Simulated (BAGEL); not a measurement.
**doublet C3H5 at 3 levels**

Wanted: a comparison of 3 runs (ROHF/6-31G*, ROHF/6-311+G**, UHF/6-311+G**) of doublet C3H5. 

Program for the calculation: BAGEL 1.2.2.

1 further run of the same task is left out (it didn't finish).

## (1) Starting point

C3H5 has 8 atoms, charge 0, and is taken as a doublet. SMILES of the parent species: `C=C[CH2-]`. The shape is that of a GFN2-xTB optimisation. That shape belongs to the parent species and isn't relaxed for this state.

Bond lengths: C1–C2 1.373 Å, C2–C3 1.374 Å, C1–H4 1.084 Å, C1–H5 1.085 Å, C2–H6 1.100 Å, C3–H7 1.084 Å, C3–H8 1.085 Å. Angles: C1–C2–C3 129.8°, C1–C2–H6 115.1°, C3–C2–H6 115.1°, C2–C1–H4 122.0°, C2–C1–H5 121.9°, C2–C3–H7 122.0°, C2–C3–H8 121.9°, H4–C1–H5 116.1°, H7–C3–H8 116.1°.

## (2) A single-point energy at ROHF/6-31G(d) (density fitting with qzvpp-jkfit, spherical functions) (run 1)

calc.json

```json
{ "bagel": [

{
  "title": "molecule",
  "basis": "6-31gs.json",
  "df_basis": "qzvpp-jkfit",
  "angstrom": true,
  "geometry": [
    { "atom": "C", "xyz": [   -0.442920,    0.972840,   -0.656060 ] },
    { "atom": "C", "xyz": [    0.234840,    0.220100,    0.271580 ] },
    { "atom": "C", "xyz": [    0.265400,   -1.142430,    0.444810 ] },
    { "atom": "H", "xyz": [   -1.078560,    0.521640,   -1.409180 ] },
    { "atom": "H", "xyz": [   -0.368470,    2.055030,   -0.681190 ] },
    { "atom": "H", "xyz": [    0.847520,    0.794620,    0.981140 ] },
    { "atom": "H", "xyz": [   -0.302810,   -1.815020,   -0.187050 ] },
    { "atom": "H", "xyz": [    0.845000,   -1.606780,    1.235950 ] }
  ]
},
{
  "title": "rohf",
  "nopen": 1
},
{
  "title": "print",
  "file": "orbitals.molden",
  "orbitals": true
}

]}
```

The basis set 6-31G* is read from a file made from the Basis Set Exchange's data (not shown).

Run with:

```bash
$ BAGEL_NUM_THREADS=1 BAGEL calc.json > calc.out
```

Standard output:

```text
* using 1 threads per process

  ===============================================================
  ===============================================================

  *** Geometry ***

  { "atom" : "C", "xyz" : [     -0.836997,      1.838401,     -1.239774 ] },
  { "atom" : "C", "xyz" : [      0.443783,      0.415929,      0.513212 ] },
  { "atom" : "C", "xyz" : [      0.501533,     -2.158880,      0.840569 ] },
  { "atom" : "H", "xyz" : [     -2.038183,      0.985757,     -2.662964 ] },
  { "atom" : "H", "xyz" : [     -0.696307,      3.883444,     -1.287263 ] },
  { "atom" : "H", "xyz" : [      1.601581,      1.501614,      1.854086 ] },
  { "atom" : "H", "xyz" : [     -0.572228,     -3.429891,     -0.353473 ] },
  { "atom" : "H", "xyz" : [      1.596819,     -3.036374,      2.335607 ] },

  Number of auxiliary basis functions:      315

  Since a DF basis is specified, we compute 2- and 3-index integrals:
    o Being stored without compression. Storage requirement is 0.007 GB

  Number of basis functions:       52
  Number of electrons      :       23

    * METHOD: MOLECULE                             0.08

  *** Open-shell HF ***

  === Nuclear Repulsion ===
    64.9527430804

      * DIIS with orbital gradients will be used.

  === ROHF iteration (6-31gs.json) ===
      0       -116.37103744          0.03592611           0.02
      1       -116.43396868          0.01061944           0.02
      2       -116.43978360          0.00403836           0.02
      3       -116.44047755          0.00090948           0.02
      4       -116.44054069          0.00018479           0.02
      5       -116.44054394          0.00001806           0.02
      6       -116.44054383          0.00000638           0.02
      7       -116.44054400          0.00000607           0.02
      8       -116.44054404          0.00000612           0.02
      9       -116.44054405          0.00000617           0.02
[... 10 lines of this table left out ...]
     20       -116.44054347          0.00000009           0.02
     21       -116.44054347          0.00000007           0.02
     22       -116.44054348          0.00000002           0.02
     23       -116.44054349          0.00000001           0.02
    * SCF iteration converged.

    * S^2 (ROHF) is 0.7500

    * Permanent dipole moment:
           (   -0.001225,    -0.007304,    -0.006556) a.u.

    * METHOD: ROHF                                 0.61

    * METHOD: PRINT                                0.01

  ===============================================================
```

Wall time 0.83 s (1 thread of Arm Neoverse V1, shared host).

## (3) A single-point energy at ROHF/6-311+G(d,p) (density fitting with qzvpp-jkfit) (run 2)

job.json

```json
{ "bagel" : [

{
  "title" : "molecule",
  "basis" : "6-311+gss.json",
  "df_basis" : "qzvpp-jkfit",
  "angstrom" : "true",
  "geometry" : [
    { "atom" : "C", "xyz" : [      -0.442920,       0.972840,      -0.656060 ] },
    { "atom" : "C", "xyz" : [       0.234840,       0.220100,       0.271580 ] },
    { "atom" : "C", "xyz" : [       0.265400,      -1.142430,       0.444810 ] },
    { "atom" : "H", "xyz" : [      -1.078560,       0.521640,      -1.409180 ] },
    { "atom" : "H", "xyz" : [      -0.368470,       2.055030,      -0.681190 ] },
    { "atom" : "H", "xyz" : [       0.847520,       0.794620,       0.981140 ] },
    { "atom" : "H", "xyz" : [      -0.302810,      -1.815020,      -0.187050 ] },
    { "atom" : "H", "xyz" : [       0.845000,      -1.606780,       1.235950 ] }
  ]
},

{
  "title" : "rohf",
  "nopen" : 1
},

{
  "title" : "print",
  "file" : "orbitals.molden",
  "orbitals" : "true"
}

]}
```

The basis set 6-311+G** is read from a file made from the Basis Set Exchange's data (not shown).

Run with:

```bash
$ BAGEL_NUM_THREADS=1 BAGEL job.json > job.out
```

Standard output:

```text
* using 1 threads per process

  ===============================================================
  ===============================================================

  *** Geometry ***

  { "atom" : "C", "xyz" : [     -0.836997,      1.838401,     -1.239774 ] },
  { "atom" : "C", "xyz" : [      0.443783,      0.415929,      0.513212 ] },
  { "atom" : "C", "xyz" : [      0.501533,     -2.158880,      0.840569 ] },
  { "atom" : "H", "xyz" : [     -2.038183,      0.985757,     -2.662964 ] },
  { "atom" : "H", "xyz" : [     -0.696307,      3.883444,     -1.287263 ] },
  { "atom" : "H", "xyz" : [      1.601581,      1.501614,      1.854086 ] },
  { "atom" : "H", "xyz" : [     -0.572228,     -3.429891,     -0.353473 ] },
  { "atom" : "H", "xyz" : [      1.596819,     -3.036374,      2.335607 ] },

  Number of auxiliary basis functions:      315

  Since a DF basis is specified, we compute 2- and 3-index integrals:
    o Being stored without compression. Storage requirement is 0.023 GB

  Number of basis functions:       96
  Number of electrons      :       23

    * METHOD: MOLECULE                             0.12

  *** Open-shell HF ***

  === Nuclear Repulsion ===
    64.9527430804

      * DIIS with orbital gradients will be used.

  === ROHF iteration (6-311+gss.json) ===
      0       -116.28597655          0.04884559           0.05
      1       -116.44234154          0.02201751           0.05
      2       -116.46833939          0.00988201           0.05
      3       -116.47454004          0.00109836           0.05
      4       -116.47465713          0.00038891           0.06
      5       -116.47467200          0.00002864           0.05
      6       -116.47467154          0.00000793           0.05
      7       -116.47467153          0.00000468           0.05
      8       -116.47467157          0.00000440           0.06
      9       -116.47467158          0.00000442           0.05
[... 19 lines of this table left out ...]
     29       -116.47467076          0.00000003           0.05
     30       -116.47467076          0.00000002           0.05
     31       -116.47467075          0.00000001           0.05
     32       -116.47467075          0.00000000           0.05
    * SCF iteration converged.

    * S^2 (ROHF) is 0.7500

    * Permanent dipole moment:
           (    0.000765,    -0.009145,    -0.004275) a.u.

    * METHOD: ROHF                                 1.85

    * METHOD: PRINT                                0.02

  ===============================================================
```

Wall time 2.1 s (1 thread of Arm Neoverse V1, shared host).

## (4) A single-point energy at UHF/6-311+G(d,p) (density fitting with qzvpp-jkfit) (run 3)

job.json

```json
{ "bagel": [

{
  "title": "molecule",
  "basis": "6-311+gss.json",
  "df_basis": "qzvpp-jkfit",
  "angstrom": "true",
  "geometry": [
    { "atom": "C", "xyz": [   -0.442920,    0.972840,   -0.656060 ] },
    { "atom": "C", "xyz": [    0.234840,    0.220100,    0.271580 ] },
    { "atom": "C", "xyz": [    0.265400,   -1.142430,    0.444810 ] },
    { "atom": "H", "xyz": [   -1.078560,    0.521640,   -1.409180 ] },
    { "atom": "H", "xyz": [   -0.368470,    2.055030,   -0.681190 ] },
    { "atom": "H", "xyz": [    0.847520,    0.794620,    0.981140 ] },
    { "atom": "H", "xyz": [   -0.302810,   -1.815020,   -0.187050 ] },
    { "atom": "H", "xyz": [    0.845000,   -1.606780,    1.235950 ] }
  ]
},
{
  "title": "uhf",
  "nopen": 1
},
{
  "title": "print",
  "file": "orbitals.molden",
  "orbitals": "true"
}

]}
```

The basis set 6-311+G** is read from a file made from the Basis Set Exchange's data (not shown).

Run with:

```bash
$ BAGEL_NUM_THREADS=1 BAGEL job.json > job.out
```

Standard output:

```text
* using 1 threads per process

  ===============================================================
  ===============================================================

  *** Geometry ***

  { "atom" : "C", "xyz" : [     -0.836997,      1.838401,     -1.239774 ] },
  { "atom" : "C", "xyz" : [      0.443783,      0.415929,      0.513212 ] },
  { "atom" : "C", "xyz" : [      0.501533,     -2.158880,      0.840569 ] },
  { "atom" : "H", "xyz" : [     -2.038183,      0.985757,     -2.662964 ] },
  { "atom" : "H", "xyz" : [     -0.696307,      3.883444,     -1.287263 ] },
  { "atom" : "H", "xyz" : [      1.601581,      1.501614,      1.854086 ] },
  { "atom" : "H", "xyz" : [     -0.572228,     -3.429891,     -0.353473 ] },
  { "atom" : "H", "xyz" : [      1.596819,     -3.036374,      2.335607 ] },

  Number of auxiliary basis functions:      315

  Since a DF basis is specified, we compute 2- and 3-index integrals:
    o Being stored without compression. Storage requirement is 0.023 GB

  Number of basis functions:       96
  Number of electrons      :       23

    * METHOD: MOLECULE                             0.12

  *** Open-shell HF ***

  === Nuclear Repulsion ===
    64.9527430804

      * DIIS with orbital gradients will be used.

  === UHF iteration (6-311+gss.json) ===
      0       -116.28597655          0.04884559           0.05
      1       -116.45434853          0.02200442           0.05
      2       -116.48569432          0.00986596           0.05
      3       -116.49395226          0.00111357           0.05
      4       -116.49608880          0.00042195           0.05
      5       -116.49702986          0.00024567           0.05
      6       -116.49795125          0.00009741           0.05
      7       -116.49804827          0.00001793           0.05
      8       -116.49805081          0.00000457           0.05
      9       -116.49805131          0.00000203           0.05
     10       -116.49805159          0.00000072           0.05
     11       -116.49805164          0.00000034           0.05
     12       -116.49805167          0.00000013           0.05
     13       -116.49805167          0.00000006           0.05
     14       -116.49805167          0.00000002           0.05
     15       -116.49805167          0.00000001           0.05
    * SCF iteration converged.

    * S^2 (UHF) is 0.9452

    * Permanent dipole moment:
           (   -0.000180,    -0.002926,    -0.005380) a.u.

    * METHOD: UHF                                  0.90

    * METHOD: PRINT                                0.02

  ===============================================================
```

Wall time 1.2 s (1 thread of Arm Neoverse V1, shared host).

## (5) All runs side by side

| run | level | energy (Eh) | dipole moment (D) | ⟨S²⟩ | wall time |
| --- | --- | --- | --- | --- | --- |
| 1 | ROHF/6-31G* (density fitting with qzvpp-jkfit, spherical functions) | -116.440543 | 0.03 | 0.750 | 0.83 s |
| 2 | ROHF/6-311+G** (density fitting with qzvpp-jkfit) | -116.474671 | 0.03 | 0.750 | 2.1 s |
| 3 | UHF/6-311+G** (density fitting with qzvpp-jkfit) | -116.498052 | 0.02 | 0.945 | 1.2 s |

## (6) What came out

| quantity | value |
| --- | --- |
| run 3: total energy | -116.49805 Eh |
| run 3: dipole moment | 0.02 D |
| run 3: ⟨S²⟩ | 0.945 |

In words: Spin contamination of the reference: run 3 ⟨S²⟩ = 0.95. All runs together took 4.1 s, the longest 2.1 s.
